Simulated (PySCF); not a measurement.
Molecule: `P[SiH2]Cl`, ClH4PSi.

Atoms are numbered as in `[PH2:1][SiH2:2][Cl:3]`. Each H is labelled by its parent atom.

Spin–spin couplings on one PBE0-D3(BJ)/def2-SVP geometry, PySCF 2.14.0 with density-fitted response routines, gas phase, non-relativistic, equivalent pairs averaged; isotopes ²⁹Si, ¹H, ³¹P; basis pcJ-1.

Task: How do the couplings (Hz) change with the functional? Times are CPU seconds on shared hosts with different chips, so compare them loosely.

Result: 
| functional | functions | ¹J(Si2,H(Si2)) | ¹J(P1,H(P1)) | ¹J(P1,Si2) | ²J(H(P1),H(P1)) | ²J(P1,H(Si2)) | ²J(Si2,H(P1)) | ²J(H(Si2),H(Si2)) | core-s |
| --- | --- | --- | --- | --- | --- | --- | --- | --- | --- |
| HF | 133 | -290.0 | 245.0 | -74.9 | -23.1 | 19.2 | 19.1 | 13.6 | 7.3 |
| LDA | 133 | -207.4 | 116.5 | 94.7 | -7.4 | 15.0 | 3.3 | 13.7 | 9.1 |
| PBE | 133 | -225.2 | 118.9 | 89.0 | -10.5 | 16.3 | 5.5 | 14.6 | 17 |
| KT2 | 133 | -257.6 | 159.8 | 61.2 | -15.0 | 18.8 | 7.4 | 19.3 | 17 |
| PBE0 | 133 | -234.8 | 141.8 | 60.1 | -12.0 | 16.1 | 7.4 | 13.9 | 21 |
| B97-2 | 133 | -244.3 | 180.2 | 22.1 | -11.2 | 19.1 | 6.3 | 13.8 | 21 |
| BHandHLYP | 133 | -264.6 | 189.1 | 24.1 | -12.8 | 19.4 | 8.3 | 18.8 | 24 |
| CAM-B3LYP | 133 | -247.2 | 147.0 | 57.5 | -10.6 | 16.8 | 6.4 | 18.4 | 29 |

Hardware used for the timed runs behind this: one thread of Arm Neoverse N1 or Arm Neoverse V2. The machines were shared with other jobs.
